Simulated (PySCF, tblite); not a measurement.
**C₂H₄O₃, a complex of two parts: NMR shifts, interaction energy, infrared bands, spin-spin couplings and core binding energies**

Wanted: the NMR shifts, interaction energy, infrared bands, spin-spin couplings and core binding energies for `O=C=O` with `CO`.

Programs: tblite 0.8.0 and PySCF 2.14.0. All values are calculated, for the isolated system unless a continuum is named. Atoms count from 0, parts from 1.

## 1. Starting point

9 atoms, charge 0, multiplicity 1; geometry: rigid parts in contact. Parts: 1 = atoms 0–2, `O=C=O`, charge 0; 2 = atoms 3–8, `CO`, charge 0.

## 2. Bringing the parts together with GFN2-xTB

Job settings and geometry (Å):

```
{"job": {"kind": "dock", "xc": "GFN2-xTB", "basis": "xTB"}, "charge": 0, "multiplicity": 1, "parts": [{"atoms": "0-2", "charge": 0, "multiplicity": 1}, {"atoms": "3-8", "charge": 0, "multiplicity": 1}]}
O     -1.113275     0.261745     0.003656
C     -0.000001     0.000002    -0.000000
O      1.113276    -0.261747    -0.003656
C     -0.072554    -2.666916    -2.706078
O      0.730903    -1.560104    -2.378334
H     -1.099408    -2.380114    -2.486426
H      0.004775    -2.923982    -3.768349
H      0.186169    -3.546947    -2.107041
H      1.651598    -1.775955    -2.559326
```

With the program's defaults for keys left out, this is: GFN2-xTB search for minima from random contacts, gas phase.

Launch:

```sh
$ OMP_NUM_THREADS=1 python cluster_run.py task.json out
```

One launch serves the whole session: the jobs run in the order shown.

Standard output:

```text
step      E/eV     max force
  0    -504.42753    0.272
  1    -504.42783    0.640
  2    -504.43031    0.154
  3    -504.43126    0.110
  4    -504.43173    0.144
  5    -504.43380    0.230
  6    -504.43681    0.277
  7    -504.44164    0.222
  8    -504.44591    0.241
  9    -504.44803    0.186
 10    -504.44901    0.090
 11    -504.44938    0.085
 12    -504.45008    0.149
 13    -504.45057    0.241
 14    -504.45129    0.124
 15    -504.45193    0.082
 16    -504.45277    0.150
 17    -504.45381    0.212
 18    -504.45554    0.241
 19    -504.45701    0.182
 20    -504.45812    0.109
 21    -504.45882    0.091
 22    -504.45938    0.142
 23    -504.45975    0.160
 24    -504.46023    0.134
 25    -504.46063    0.069
 26    -504.46104    0.076
 27    -504.46134    0.116
 28    -504.46170    0.105
 29    -504.46195    0.051
 30    -504.46225    0.058
 31    -504.46266    0.139
 32    -504.46341    0.219
 33    -504.46450    0.291
 34    -504.46587    0.217
 35    -504.46738    0.141
 36    -504.46883    0.148
 37    -504.46959    0.121
 38    -504.46991    0.076
 39    -504.47003    0.021
 40    -504.47005    0.013

distinct minima (kcal/mol above the one taken): 0.00 0.82 1.96
by PBE0-D3(BJ)/def2-SVP single points: 0.00 1.46 3.95
binding energy -2.737 kcal/mol
```

Step by step: (not every step is listed)

```csv
step,energy from step 0 (eV),largest force (eV/Å)
0,0.0000,0.2720
1,-0.0003,0.6398
2,-0.0028,0.1543
3,-0.0037,0.1100
4,-0.0042,0.1444
5,-0.0063,0.2302
6,-0.0093,0.2767
7,-0.0141,0.2214
8,-0.0184,0.2410
10,-0.0215,0.0900
12,-0.0226,0.1493
14,-0.0238,0.1247
16,-0.0252,0.1501
18,-0.0280,0.2409
20,-0.0306,0.1092
22,-0.0319,0.1414
24,-0.0327,0.1338
26,-0.0335,0.0758
28,-0.0342,0.1054
30,-0.0347,0.0577
32,-0.0359,0.2191
34,-0.0383,0.2175
35,-0.0399,0.1409
36,-0.0413,0.1477
37,-0.0421,0.1212
38,-0.0424,0.0766
39,-0.0425,0.0205
40,-0.0425,0.0128
```

Close pairs (by a distance rule), those that changed most:

```csv
bond,before (Å),after (Å),change (Å)
C3–O4,1.406,1.409,+0.002
C1–O2,1.144,1.145,+0.001
C3–H6,1.096,1.095,-0.001
C3–H7,1.096,1.095,-0.001
O4–H8,0.963,0.963,+0.001
C3–H5,1.089,1.088,-0.000
O0–C1,1.144,1.143,-0.000
```

Contacts between the parts in the structure taken on (a selection, picked against the atoms' radii; other short pairs can be missing):

```csv
atoms,distance (Å),kind (by distance and angle),angle (°)
C1···O4,2.64,inside the van der Waals sum,–
```

Minima and a leading contact of each: 0.00 kcal/mol, C1···O4 2.64 Å (inside the van der Waals sum); 0.82 kcal/mol, O0···H8 2.42 Å (inside the van der Waals sum); 1.96 kcal/mol, O2···H6 2.54 Å (inside the van der Waals sum).

## 3. Relaxing the molecule at PBE0-D3(BJ)/def2-SVPD

Job settings and geometry (Å):

```
{"job": {"xc": "PBE0", "basis": "def2-SVPD", "d3": "d3bj", "grid": 2, "kind": "geom", "shake": 0.01}, "charge": 0, "multiplicity": 1, "parts": [{"atoms": "0-2", "charge": 0, "multiplicity": 1}, {"atoms": "3-8", "charge": 0, "multiplicity": 1}]}
O     -0.990396    -0.042748    -0.341568
C      0.100911    -0.105164    -0.120284
O      1.194826    -0.160077     0.153702
C     -0.082564    -2.632339    -2.675045
O      0.625210    -1.506058    -2.303884
H     -1.163974    -2.393297    -2.479498
H      0.017440    -2.861356    -3.735382
H      0.182083    -3.509026    -2.089513
H      1.562195    -1.667100    -2.422630
```

Standard output:

```text
step   0  E = -303.76994718  max force = 0.112588
step   1  E = -303.77844483  max force = 0.008577
step   2  E = -303.77856775  max force = 0.001837
step   3  E = -303.77860014  max force = 0.000982
step   4  E = -303.77870703  max force = 0.005055
step   5  E = -303.77878906  max force = 0.005903
step   6  E = -303.77886846  max force = 0.004645
step   7  E = -303.77891375  max force = 0.001706
step   8  E = -303.77893921  max force = 0.001088
step   9  E = -303.77894680  max force = 0.001171
step  10  E = -303.77895333  max force = 0.000500
step  11  E = -303.77895876  max force = 0.000362
optimisation converged
```

Wall time 77 s (1 thread of AMD EPYC 7R43, shared host); peak memory 0.59 GiB.

Step by step:

```
step  energy from step 0 (eV)  largest force component (eV/Å)
   0                   0.0000                          5.7895
   1                  -0.2312                          0.4410
   2                  -0.2346                          0.0945
   3                  -0.2355                          0.0505
   4                  -0.2384                          0.2599
   5                  -0.2406                          0.3035
   6                  -0.2428                          0.2389
   7                  -0.2440                          0.0877
   8                  -0.2447                          0.0559
   9                  -0.2449                          0.0602
  10                  -0.2451                          0.0257
  11                  -0.2452                          0.0186
```

Close pairs (by a distance rule), those that changed most:

```csv
bond,before (Å),after (Å),change (Å)
O0–C1,1.115,1.160,+0.045
C1–O2,1.129,1.160,+0.030
C3–H5,1.125,1.097,-0.027
C3–O4,1.381,1.408,+0.027
C3–H7,1.087,1.103,+0.016
C3–H6,1.089,1.103,+0.014
O4–H8,0.958,0.959,+0.001
```

The final coordinates are the input of the step that follows.

```
                         at the end point                value
  point group (found at 0.08 Å tolerance)                   C1
rotational constants (GHz, main isotopes)  9.480, 2.543, 2.037
                        dipole moment (D)                 2.08
```

Contacts at the end point (a selection, picked against the atoms' radii; other short pairs can be missing):

```csv
atoms,distance (Å),kind (by distance and angle),angle (°)
C1···O4,2.72,inside the van der Waals sum,–
```

Against the parts relaxed at this level the binding energy is -3.88 kcal/mol, without counterpoise.

## 4. Nuclear shieldings: PBE0/pcSseg-2

Job settings and geometry (Å):

```
{"job": {"kind": "nmr", "xc": "PBE0", "basis": "pcSseg-2"}, "charge": 0, "multiplicity": 1, "parts": [{"atoms": "0-2", "charge": 0, "multiplicity": 1}, {"atoms": "3-8", "charge": 0, "multiplicity": 1}]}
O     -0.966704    -0.240789    -0.355622
C      0.155515    -0.014566    -0.165409
O      1.262823     0.243396     0.062242
C     -0.191405    -2.645311    -2.641111
O      0.799886    -1.785711    -2.130203
H     -1.160980    -2.178376    -2.427020
H     -0.103692    -2.778081    -3.732491
H     -0.171615    -3.636393    -2.157300
H      1.671988    -2.138277    -2.318526
```

Level: GIAO PBE0/pcSseg-2 NMR shielding, non-relativistic, gas phase.

Standard output:

```text
coarse grid: 7912 points
cycle   1  E = -303.9352297279  dE =  6.932e-01  |g| = 1.013e+00  |ddm| = 2.028e+00
cycle   2  E = -303.6465788948  dE =  2.887e-01  |g| = 1.657e+00  |ddm| = 1.130e+00
cycle   3  E = -304.1149397583  dE = -4.684e-01  |g| = 6.566e-02  |ddm| = 7.330e-01
cycle   4  E = -304.1154214785  dE = -4.817e-04  |g| = 4.510e-02  |ddm| = 5.705e-02
cycle   5  E = -304.1157683590  dE = -3.469e-04  |g| = 1.015e-02  |ddm| = 2.338e-02
cycle   6  E = -304.1157842994  dE = -1.594e-05  |g| = 3.100e-03  |ddm| = 5.301e-03
cycle   7  E = -304.1157857366  dE = -1.437e-06  |g| = 1.522e-03  |ddm| = 1.726e-03
final grid: 77528 points
cycle   8  E = -304.1083196185  dE = -5.215e-05  |g| = 1.174e-02  |ddm| = 2.926e-02
cycle   9  E = -304.1082795652  dE =  4.005e-05  |g| = 1.928e-02  |ddm| = 1.171e-02
cycle  10  E = -304.1083426379  dE = -6.307e-05  |g| = 2.631e-03  |ddm| = 7.665e-03
cycle  11  E = -304.1083438855  dE = -1.248e-06  |g| = 6.050e-04  |ddm| = 1.162e-03
cycle  12  E = -304.1083439434  dE = -5.785e-08  |g| = 2.105e-04  |ddm| = 3.161e-04
cycle  13  E = -304.1083439519  dE = -8.480e-09  |g| = 4.298e-05  |ddm| = 1.035e-04
cycle  14  E = -304.1083439521  dE = -2.636e-10  |g| = 1.585e-05  |ddm| = 2.493e-05
converged SCF energy = -304.1083439521

GIAO shielding tensors (ppm)
atom      isotropic    diamagn.    paramagn.     s11        s22        s33       span
  0 O      209.079     394.405    -185.326    109.132    115.065    403.041    293.909
  1 C       51.058     267.463    -216.405    -67.404    -63.715    284.291    351.695
  2 O      207.202     394.367    -187.166    104.633    112.504    404.467    299.834
  3 C      130.027     231.725    -101.699    100.234    107.210    182.636     82.402
  4 O      323.618     394.372     -70.754    285.045    295.795    390.015    104.970
  5 H       27.688      28.057      -0.369     24.010     26.936     32.119      8.109
  6 H       27.724      24.948       2.777     23.791     25.628     33.754      9.963
  7 H       27.747      26.508       1.239     23.951     25.588     33.701      9.749
  8 H       31.395      32.365      -0.970     21.510     28.423     44.253     22.743

== part 1 alone, relaxed ==
coarse grid: 3264 points
cycle   1  E = -188.3429482428  dE =  6.334e-01  |g| = 8.455e-01  |ddm| = 1.477e+00
cycle   2  E = -188.1060946401  dE =  2.369e-01  |g| = 1.464e+00  |ddm| = 8.972e-01
cycle   3  E = -188.4687255608  dE = -3.626e-01  |g| = 2.590e-02  |ddm| = 6.034e-01
cycle   4  E = -188.4688240681  dE = -9.851e-05  |g| = 1.108e-02  |ddm| = 2.344e-02
cycle   5  E = -188.4688480527  dE = -2.398e-05  |g| = 1.886e-03  |ddm| = 8.354e-03
cycle   6  E = -188.4688485372  dE = -4.845e-07  |g| = 1.904e-04  |ddm| = 6.862e-04
final grid: 33624 points
cycle   7  E = -188.4643867164  dE = -9.801e-06  |g| = 9.378e-03  |ddm| = 2.292e-02
cycle   8  E = -188.4643603773  dE =  2.634e-05  |g| = 1.572e-02  |ddm| = 8.990e-03
cycle   9  E = -188.4644010439  dE = -4.067e-05  |g| = 2.632e-04  |ddm| = 5.885e-03
cycle  10  E = -188.4644010561  dE = -1.216e-08  |g| = 4.767e-05  |ddm| = 1.745e-04
cycle  11  E = -188.4644010564  dE = -2.715e-10  |g| = 3.182e-05  |ddm| = 4.210e-05
cycle  12  E = -188.4644010565  dE = -1.731e-10  |g| = 7.821e-06  |ddm| = 1.419e-05
converged SCF energy = -188.4644010565

GIAO shielding tensors (ppm)
atom      isotropic    diamagn.    paramagn.     s11        s22        s33       span
  0 O      212.681     392.324    -179.643    111.787    111.789    414.468    302.681
  1 C       51.477     266.407    -214.930    -65.560    -65.560    285.550    351.110
  2 O      212.681     392.324    -179.644    111.787    111.788    414.468    302.681

== part 2 alone, relaxed ==
coarse grid: 4656 points
cycle   1  E = -115.5792730107  dE =  5.985e-02  |g| = 5.916e-01  |ddm| = 1.403e+00
cycle   2  E = -115.5018806587  dE =  7.739e-02  |g| = 8.860e-01  |ddm| = 7.477e-01
cycle   3  E = -115.6423578036  dE = -1.405e-01  |g| = 4.733e-02  |ddm| = 4.658e-01
cycle   4  E = -115.6427073631  dE = -3.496e-04  |g| = 1.726e-02  |ddm| = 2.507e-02
cycle   5  E = -115.6427707898  dE = -6.343e-05  |g| = 5.026e-03  |ddm| = 1.154e-02
cycle   6  E = -115.6427760987  dE = -5.309e-06  |g| = 3.274e-04  |ddm| = 2.536e-03
final grid: 43904 points
cycle   7  E = -115.6398048340  dE = -4.217e-05  |g| = 6.414e-03  |ddm| = 1.446e-02
cycle   8  E = -115.6397996356  dE =  5.198e-06  |g| = 8.380e-03  |ddm| = 6.079e-03
cycle   9  E = -115.6398128121  dE = -1.318e-05  |g| = 7.709e-04  |ddm| = 3.517e-03
cycle  10  E = -115.6398129182  dE = -1.061e-07  |g| = 2.002e-04  |ddm| = 4.823e-04
cycle  11  E = -115.6398129262  dE = -7.985e-09  |g| = 1.803e-05  |ddm| = 1.033e-04
cycle  12  E = -115.6398129263  dE = -4.769e-11  |g| = 2.143e-06  |ddm| = 1.061e-05
converged SCF energy = -115.6398129263

GIAO shielding tensors (ppm)
atom      isotropic    diamagn.    paramagn.     s11        s22        s33       span
  0 C      129.936     238.574    -108.639     99.876    107.746    182.185     82.309
  1 O      328.354     382.676     -54.322    286.797    303.344    394.921    108.124
  2 H       27.857      28.468      -0.612     24.882     25.890     32.798      7.916
  3 H       27.719      29.128      -1.409     23.946     25.920     33.291      9.345
  4 H       27.719      29.121      -1.402     23.946     25.920     33.291      9.345
  5 H       31.774      31.250       0.524     22.402     28.534     44.387     21.985
```

It took 28 s on 1 thread of AMD EPYC 7R43, shared host; peak memory 0.8 GiB.

No reference compound was run at this level, so shieldings alone are listed.

```csv
atoms,environment,σ (ppm)
C1,carbon bonded to 2 O,51.1
C3,"carbon bonded to O, 3 H",130.0
H5,hydrogen on a carbon bonded to O,27.69
H6,hydrogen on a carbon bonded to O,27.72
H7,hydrogen on a carbon bonded to O,27.75
H8,hydrogen on an oxygen bonded to C,31.39
O2,oxygen bonded to C,207.2
O0,oxygen bonded to C,209.1
O4,"oxygen bonded to C, H",323.6
```

Charges from the same density, by scheme (e):

```csv
atoms,Mulliken,IAO,Hirshfeld,ESP fit
O0,-0.28,-0.37,-0.17,-0.36
C1,0.55,0.72,0.32,0.71
O2,-0.27,-0.36,-0.18,-0.38
C3,0.16,-0.21,-0.05,-0.03
O4,-0.45,-0.57,-0.22,-0.54
```

Mayer bond orders: O0–C1 2.08, C1–O2 2.10, C3–O4 0.91.

What binding changes (parts relaxed alone, same level, their own basis):

```csv
atom,σ alone (ppm),σ in the cluster,shift on binding (ppm)
O2,212.68,207.20,+5.48
O4,328.35,323.62,+4.74
O0,212.68,209.08,+3.60
C1,51.48,51.06,+0.42
C3,129.94,130.03,-0.09
H8,31.77,31.39,+0.38
H5,27.86,27.69,+0.17
H7,27.72,27.75,-0.03
H6,27.72,27.72,-0.01
```

## 5. Interaction energy: wB97M-D3(BJ)/def2-TZVPD

Job settings and geometry (Å):

```
{"job": {"kind": "inter", "xc": "wB97M-D3(BJ)", "basis": "def2-TZVPD", "pairs": false}, "charge": 0, "multiplicity": 1, "parts": [{"atoms": "0-2", "charge": 0, "multiplicity": 1}, {"atoms": "3-8", "charge": 0, "multiplicity": 1}]}
O     -0.966704    -0.240789    -0.355622
C      0.155515    -0.014566    -0.165409
O      1.262823     0.243396     0.062242
C     -0.191405    -2.645311    -2.641111
O      0.799886    -1.785711    -2.130203
H     -1.160980    -2.178376    -2.427020
H     -0.103692    -2.778081    -3.732491
H     -0.171615    -3.636393    -2.157300
H      1.671988    -2.138277    -2.318526
```

With the program's defaults for keys left out, this is: wB97M-D3(BJ)/def2-TZVPD interaction energy, counterpoise and uncorrected, gas phase.

Standard output:

```text
part 1, own basis, geometry of the cluster
coarse grid: 15544 points
cycle   1  E = -188.5647151580  dE =  6.309e-01  |g| = 8.905e-01  |ddm| = 1.625e+00
cycle   2  E = -188.5083372991  dE =  5.638e-02  |g| = 1.145e+00  |ddm| = 1.002e+00
cycle   3  E = -188.7155675226  dE = -2.072e-01  |g| = 3.933e-02  |ddm| = 4.981e-01
cycle   4  E = -188.7158510772  dE = -2.836e-04  |g| = 1.232e-02  |ddm| = 4.071e-02
cycle   5  E = -188.7158860128  dE = -3.494e-05  |g| = 2.889e-03  |ddm| = 8.130e-03
cycle   6  E = -188.7158881534  dE = -2.141e-06  |g| = 1.540e-03  |ddm| = 2.901e-03
final grid: 33624 points
cycle   7  E = -188.7158733937  dE =  4.345e-07  |g| = 2.351e-03  |ddm| = 1.828e-03
cycle   8  E = -188.7158720386  dE =  1.355e-06  |g| = 3.708e-03  |ddm| = 2.564e-03
cycle   9  E = -188.7158743179  dE = -2.279e-06  |g| = 4.158e-05  |ddm| = 1.569e-03
cycle  10  E = -188.7158743185  dE = -5.831e-10  |g| = 2.875e-05  |ddm| = 5.687e-05
converged SCF energy = -188.7158743185

part 2, own basis, geometry of the cluster
coarse grid: 20248 points
cycle   1  E = -115.7311471838  dE =  6.815e-02  |g| = 5.649e-01  |ddm| = 1.530e+00
cycle   2  E = -115.7256368100  dE =  5.510e-03  |g| = 6.317e-01  |ddm| = 6.647e-01
cycle   3  E = -115.7901087263  dE = -6.447e-02  |g| = 2.841e-02  |ddm| = 2.820e-01
cycle   4  E = -115.7902664248  dE = -1.577e-04  |g| = 6.698e-03  |ddm| = 3.259e-02
cycle   5  E = -115.7902790604  dE = -1.264e-05  |g| = 1.469e-03  |ddm| = 1.014e-02
cycle   6  E = -115.7902796572  dE = -5.968e-07  |g| = 5.680e-04  |ddm| = 2.219e-03
final grid: 43904 points
cycle   7  E = -115.7902608688  dE = -7.353e-08  |g| = 4.654e-04  |ddm| = 2.187e-03
cycle   8  E = -115.7902608920  dE = -2.313e-08  |g| = 3.476e-04  |ddm| = 5.742e-04
cycle   9  E = -115.7902609181  dE = -2.611e-08  |g| = 1.752e-05  |ddm| = 2.097e-04
cycle  10  E = -115.7902609182  dE = -1.029e-10  |g| = 1.435e-05  |ddm| = 4.942e-05
converged SCF energy = -115.7902609182

part 1, own basis, relaxed alone
coarse grid: 15544 points
cycle   1  E = -188.5651255244  dE =  6.317e-01  |g| = 8.901e-01  |ddm| = 1.626e+00
cycle   2  E = -188.5091348597  dE =  5.599e-02  |g| = 1.144e+00  |ddm| = 1.002e+00
cycle   3  E = -188.7157517513  dE = -2.066e-01  |g| = 3.926e-02  |ddm| = 4.979e-01
cycle   4  E = -188.7160344213  dE = -2.827e-04  |g| = 1.227e-02  |ddm| = 4.081e-02
cycle   5  E = -188.7160692908  dE = -3.487e-05  |g| = 2.647e-03  |ddm| = 8.068e-03
cycle   6  E = -188.7160715666  dE = -2.276e-06  |g| = 4.306e-04  |ddm| = 2.751e-03
final grid: 33624 points
cycle   7  E = -188.7160592179  dE = -9.983e-08  |g| = 1.918e-04  |ddm| = 8.040e-04
cycle   8  E = -188.7160592276  dE = -9.673e-09  |g| = 1.434e-04  |ddm| = 1.922e-04
cycle   9  E = -188.7160592306  dE = -3.015e-09  |g| = 4.012e-05  |ddm| = 8.068e-05
cycle  10  E = -188.7160592311  dE = -5.020e-10  |g| = 1.831e-05  |ddm| = 3.476e-05
converged SCF energy = -188.7160592311

part 2, own basis, relaxed alone
coarse grid: 20248 points
cycle   1  E = -115.7313918947  dE =  7.120e-02  |g| = 5.636e-01  |ddm| = 1.531e+00
cycle   2  E = -115.7261895051  dE =  5.202e-03  |g| = 6.291e-01  |ddm| = 6.639e-01
cycle   3  E = -115.7900702847  dE = -6.388e-02  |g| = 2.852e-02  |ddm| = 2.810e-01
cycle   4  E = -115.7902284973  dE = -1.582e-04  |g| = 6.696e-03  |ddm| = 3.254e-02
cycle   5  E = -115.7902411086  dE = -1.261e-05  |g| = 1.490e-03  |ddm| = 1.019e-02
cycle   6  E = -115.7902417142  dE = -6.056e-07  |g| = 5.701e-04  |ddm| = 2.216e-03
final grid: 43904 points
cycle   7  E = -115.7902249876  dE = -7.140e-08  |g| = 4.654e-04  |ddm| = 2.341e-03
cycle   8  E = -115.7902250106  dE = -2.302e-08  |g| = 3.465e-04  |ddm| = 5.832e-04
cycle   9  E = -115.7902250367  dE = -2.607e-08  |g| = 1.533e-05  |ddm| = 2.046e-04
cycle  10  E = -115.7902250368  dE = -9.015e-11  |g| = 1.328e-05  |ddm| = 4.519e-05
converged SCF energy = -115.7902250368

cluster
final grid: 77528 points
cycle   1  E = -304.5096657900  dE = -1.706e-03  |g| = 1.906e-02  |ddm| = 3.956e-01
cycle   2  E = -304.5097851462  dE = -1.194e-04  |g| = 1.444e-02  |ddm| = 6.206e-02
cycle   3  E = -304.5098229133  dE = -3.777e-05  |g| = 5.080e-03  |ddm| = 1.059e-02
cycle   4  E = -304.5098300470  dE = -7.134e-06  |g| = 1.336e-03  |ddm| = 7.584e-03
cycle   5  E = -304.5098305513  dE = -5.043e-07  |g| = 7.604e-04  |ddm| = 2.157e-03
cycle   6  E = -304.5098306540  dE = -1.026e-07  |g| = 1.397e-04  |ddm| = 4.695e-04
cycle   7  E = -304.5098306603  dE = -6.353e-09  |g| = 3.832e-05  |ddm| = 3.331e-04
cycle   8  E = -304.5098306609  dE = -5.496e-10  |g| = 1.234e-05  |ddm| = 9.412e-05
converged SCF energy = -304.5098306609

part 1 in the basis of the cluster
final grid: 77528 points
cycle   1  E = -188.7159052045  dE = -3.082e-05  |g| = 9.336e-04  |ddm| = 1.688e-01
cycle   2  E = -188.7159055995  dE = -3.950e-07  |g| = 1.309e-04  |ddm| = 1.856e-02
cycle   3  E = -188.7159056085  dE = -8.999e-09  |g| = 4.371e-05  |ddm| = 2.630e-03
cycle   4  E = -188.7159056088  dE = -2.839e-10  |g| = 1.740e-05  |ddm| = 7.024e-05
converged SCF energy = -188.7159056088

part 2 in the basis of the cluster
final grid: 77528 points
cycle   1  E = -115.7903308225  dE = -7.042e-05  |g| = 1.664e-03  |ddm| = 3.312e-01
cycle   2  E = -115.7903324842  dE = -1.662e-06  |g| = 3.066e-04  |ddm| = 4.452e-02
cycle   3  E = -115.7903325478  dE = -6.365e-08  |g| = 1.420e-04  |ddm| = 7.877e-03
cycle   4  E = -115.7903325513  dE = -3.453e-09  |g| = 3.236e-05  |ddm| = 2.634e-04
cycle   5  E = -115.7903325516  dE = -3.255e-10  |g| = 5.663e-06  |ddm| = 2.152e-04
converged SCF energy = -115.7903325516

Interaction energy (kcal/mol)
  counterpoise       -3.430
  uncorrected        -3.495
  dispersion part    -1.176
  deformation         0.095
  binding            -3.336

Decomposition of the uncorrected value (kcal/mol)
  electrostatic      -5.280
  Pauli               4.134
  orbital            -1.174
  dispersion         -1.176

Charge of each part in the cluster: -0.008 0.008
```

Run time: 50 s. Hardware: 1 thread of AMD EPYC 7R43, shared host; peak memory 0.59 GiB.

Contacts at this geometry (a selection, picked against the atoms' radii; other short pairs can be missing):

```csv
atoms,distance (Å),kind (by distance and angle),angle (°)
C1···O4,2.72,inside the van der Waals sum,–
```

The decomposition goes in steps from the parts' own densities: electrostatics between them unchanged, then the rise on making their orbitals orthogonal (called Pauli here; it holds the exchange-correlation between the parts too, so it can be small or negative at long range), then orbital relaxation, then the dispersion term. Charges of the parts share the cluster's density out in proportion to the parts' own densities.

The SCF energies in the log hold no dispersion term; the tabulated energies do.

The parts:

```csv
part,SMILES,deformation (kcal/mol),HOMO alone (eV),charge in the cluster (e)
1,O=C=O,0.12,-13.16,-0.008
2,CO,-0.02,-10.52,0.008
```

A deformation below zero shows that the part was relaxed at another level.

0.06 electrons are displaced on forming the cluster; the change lies nearest to O0, O2 about 20 % each; C1 20 %; O4 14 %; H5, H8 about 7 % each.

(Part 1 of 3 ends here.)
